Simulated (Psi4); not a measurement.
# [AlH4]− (SMILES [AlH4-]) at r2SCAN/cc-pCVDZ (sweep point 2)

Aim: the vertical ionisation energy of [AlH4]− at r2SCAN/cc-pCVDZ (sweep point 2), from 2 runs. Input form: a Python script.

The calculation is run with Psi4 1.11.

**1. The structure to begin with**

[AlH4]−: 5 atoms, total charge -1, spin state singlet. As SMILES, `[AlH4-]`. The shape comes from GFN2-xTB, which is rough for such elements, and wasn't checked as a minimum.

Bond lengths: Al1–H2 1.628 Å, Al1–H3 1.628 Å, Al1–H4 1.628 Å, Al1–H5 1.627 Å. Angles: H2–Al1–H3 109.4°, H2–Al1–H4 109.5°, H2–Al1–H5 109.4°, H3–Al1–H4 109.5°, H3–Al1–H5 109.4°, H4–Al1–H5 109.6°.

**2. The energy at r2SCAN/cc-pCVDZ (sweep point 2)**

Contents of run.py:

```python
import psi4

psi4.set_memory(1600000000)
psi4.set_num_threads(1)
psi4.set_output_file('psi4.out', False)

molecule = psi4.geometry("""
-1 1
Al    -0.000020     0.000060    -0.001080
H      1.443510    -0.504270     0.556410
H     -1.182970    -0.604500     0.939130
H     -0.203840    -0.517130    -1.530710
H     -0.056670     1.625850     0.036250
units angstrom
symmetry c1
""")

options = {'basis': 'cc-pCVDZ', 'reference': 'rks', 'puream': True, 'scf_type': 'pk', 'dft_radial_points': 99, 'dft_spherical_points': 590}
psi4.set_options(options)

energy_value = psi4.energy("R2SCAN")
print('E =', round(energy_value, 9))
```

Started as:

```sh
python run.py
```

psi4.out:

```text
[...]
  Running in c1 symmetry.
[...]
  Nuclear repulsion =   18.102884358391940
[...]
  Multiplicity = 1
[...]
  Nalpha       = 9
  Nbeta        = 9
[...]
    Number of basis functions: 47
[...]
   @RKS iter   1:  -244.71628994609438   -4.12440e-01   6.87256e-03 DIIS/ADIIS
[...]
   @RKS iter   6:  -244.80209079854910   -2.55150e-07   9.50186e-07 DIIS
[...]
    Orbital Energies [Eh]
    ---------------------
    Doubly Occupied:
       1A    -55.488468     2A     -3.799105     3A     -2.335713
       4A     -2.335710     5A     -2.335705     6A     -0.168699
       7A     -0.043777     8A     -0.043612     9A     -0.043521
[...]
  @RKS Final Energy:  -244.80209079854910
   => Energetics <=
    Nuclear Repulsion Energy =             18.1028843583919397
    One-Electron Energy =                -379.6419526015446309
    Two-Electron Energy =                 137.0148722872897338
    DFT Exchange-Correlation Energy =     -20.2778948426861305
    Empirical Dispersion Energy =           0.0000000000000000
    VV10 Nonlocal Energy =                  0.0000000000000000
    Total Energy =                       -244.8020907985491021
[...]
 Multipole Moments:
 ------------------------------------------------------------------------------------
     Multipole            Electronic (a.u.)      Nuclear  (a.u.)        Total (a.u.)
 ------------------------------------------------------------------------------------
 L = 1.  Multiply by 2.5417464519 to convert [e a0] to [Debye]
 Dipole X            :         -0.0001744            0.0000930           -0.0000814
 Dipole Y            :          0.0005775           -0.0002453            0.0003322
 Dipole Z            :         -0.0079735            0.0045670           -0.0034065
 Magnitude           :                                                    0.0034236
[...]
```

The script printed:

```text
E = -244.802090799
```

Run time: 8.4 s. Hardware: 1 thread of Intel Xeon Platinum 8488C (Sapphire Rapids), shared host; peak memory 1.2 GiB.

**3. Doublet neutral AlH4**

Contents of run.py:

```python
import psi4

psi4.set_memory('1600 MB')
psi4.set_num_threads(1)
psi4.core.set_output_file('run.log', False)

mol = psi4.geometry("""
0 2
Al    -0.000020     0.000060    -0.001080
H      1.443510    -0.504270     0.556410
H     -1.182970    -0.604500     0.939130
H     -0.203840    -0.517130    -1.530710
H     -0.056670     1.625850     0.036250
units angstrom
symmetry c1
""")

psi4.set_options({
    'reference': 'uks',
    'puream': True,
    'scf_type': 'pk',
    'dft_radial_points': 99,
    'dft_spherical_points': 590,
    'maxiter': 150,
})

energy_value, wavefunction = psi4.energy("r2scan/cc-pCVDZ", return_wfn=True)
print(f'total energy {energy_value:.8f} hartree = {energy_value * 27.211386:.5f} eV')
```

Started as:

```sh
python run.py
```

run.log:

```text
[...]
  Running in c1 symmetry.
[...]
  Nuclear repulsion =   18.102884358391940
[...]
  Multiplicity = 2
[...]
  Nalpha       = 9
  Nbeta        = 8
[...]
    Number of basis functions: 47
[...]
   @UKS iter   1:  -244.60157130291884   -2.97721e-01   5.32620e-03 DIIS/ADIIS
[...]
   @UKS iter  23:  -244.64896266927050   -1.53212e-08   4.03865e-07 DIIS
[...]
   @S^2 Observed:                7.642290714E-01
[...]
    Orbital Energies [Eh]
    ---------------------
    Alpha Occupied:
       1A    -55.754450     2A     -4.064653     3A     -2.604976
       4A     -2.599887     5A     -2.599884     6A     -0.433083
       7A     -0.314136     8A     -0.306613     9A     -0.306522
    Alpha Virtual:
      10A      0.031057    11A      0.032865    12A      0.032992
      13A      0.090701    14A      0.188902    15A      0.199476
      16A      0.201238    17A      0.208097    18A      0.208150
      19A      0.215565    20A      0.380159    21A      0.380229
      22A      0.386070    23A      0.631867    24A      0.734840
      25A      0.735093    26A      0.735612    27A      1.195399
[...]
  @UKS Final Energy:  -244.64896266927050
   => Energetics <=
    Nuclear Repulsion Energy =             18.1028843583919397
    One-Electron Energy =                -375.1489173336860858
    Two-Electron Energy =                 132.4033478274047297
    DFT Exchange-Correlation Energy =     -20.0062775213810546
    Empirical Dispersion Energy =           0.0000000000000000
    VV10 Nonlocal Energy =                  0.0000000000000000
    Total Energy =                       -244.6489626692705031
[...]
 Multipole Moments:
 ------------------------------------------------------------------------------------
     Multipole            Electronic (a.u.)      Nuclear  (a.u.)        Total (a.u.)
 ------------------------------------------------------------------------------------
 L = 1.  Multiply by 2.5417464519 to convert [e a0] to [Debye]
 Dipole X            :          0.0018326            0.0000930            0.0019256
 Dipole Y            :         -0.0020143           -0.0002453           -0.0022596
 Dipole Z            :         -0.0018117            0.0045670            0.0027553
 Magnitude           :                                                    0.0040504
[...]
```

On the terminal:

```text
total energy -244.64896267 hartree = -6657.23736 eV
```

It took 30 s on 1 thread of Intel Xeon Platinum 8488C (Sapphire Rapids), shared host; peak memory 1.2 GiB.

**4. Results**

Level: r2SCAN/cc-pCVDZ (sweep point 2).

| quantity | value |
| --- | --- |
| singlet [AlH4]−: total energy | -244.80209 Eh |
| singlet [AlH4]−: HOMO energy | -1.18 eV |
| singlet [AlH4]−: LUMO energy | 6.51 eV |
| singlet [AlH4]−: HOMO–LUMO gap (to an unbound level, set by the basis) | 7.70 eV |
| doublet neutral AlH4: total energy | -244.64896 Eh |
| doublet neutral AlH4: dipole moment | 0.01 D |
| doublet neutral AlH4: HOMO energy (highest over α and β) | -7.45 eV |
| doublet neutral AlH4: LUMO energy (lowest over α and β) | -7.16 eV |
| doublet neutral AlH4: ⟨S²⟩ | 0.764 |
| vertical detachment energy (to the doublet neutral) | 4.167 eV |

Removing an electron at fixed nuclei costs 4.17 eV (402 kJ/mol). The negative HOMO energy of the first species, 1.18 eV, lies 2.98 eV below that difference.
